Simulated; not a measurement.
Ideal-gas functions of `OC1C=C1` at 400 K and 1 bar, from a frequency run at PBE0-D4/def2-TZVP.

Molar mass 56.06 g/mol, point group C1 (symmetry number 1), electronic degeneracy 1, moments of inertia 22.313, 70.5, 79.194 u Å². Harmonic wavenumbers (cm⁻¹, unscaled): 177, 442, 467, 678, 868, 903, 925, 1013, 1063, 1073, 1202, 1302, 1402, 1720, 3078, 3259, 3302, 3860.

Use S(trans) = R[1.5 ln M + 2.5 ln T − 1.1517]; rotational temperatures θ = 24.2544 K / I; S(rot) = R[ln(√π/σ · √(T³/θAθBθC)) + 1.5]; for each mode x = 1.438777 ν̃/T, S = R[x/(eˣ − 1) − ln(1 − e⁻ˣ)] and H = RT x/(eˣ − 1); 1 cm⁻¹ = 0.0119627 kJ/mol; R = 8.31446 J/(mol·K).

Task: By hand: the entropy, in J/(mol·K).

Result: Translation 165.2. Rotation: θ = 1.087, 0.344, 0.3063 K, giving 101.0. Vibration, mode by mode: 12.21, 5.28, 4.92, 2.70, 1.57, 1.42, 1.33, 1.03, 0.89, 0.87, 0.59, 0.44, 0.33, 0.12, 0.00, 0.00, 0.00, 0.00, in all 33.7. Electronic 0.0. Sum 299.9 J/(mol·K).

Task: By hand: H − E and G − E in kJ/mol, counted from the electronic energy.

Result: Zero-point energy ½ × 26734 × 0.0119627 = 159.9; thermal vibration 8.5; translation, rotation and pV give 4 RT = 13.3. H − E = 181.7 kJ/mol, and G − E = 181.7 − 400 × 299.9/1000 = 61.7 kJ/mol.

Vibration gives 11 % of the entropy. The sum counts one conformer and one mirror image; others add a mixing term.

Wall times of runs on this molecule (8 atoms): PBE0-D4/def2-TZVP relaxation, 23 s; PBE0-D4/def2-TZVP vibrational analysis, 1.7 min. They ran on 2 threads of Intel Xeon Platinum 8375C. The hosts were shared, so the times are rough. The program was a development build.
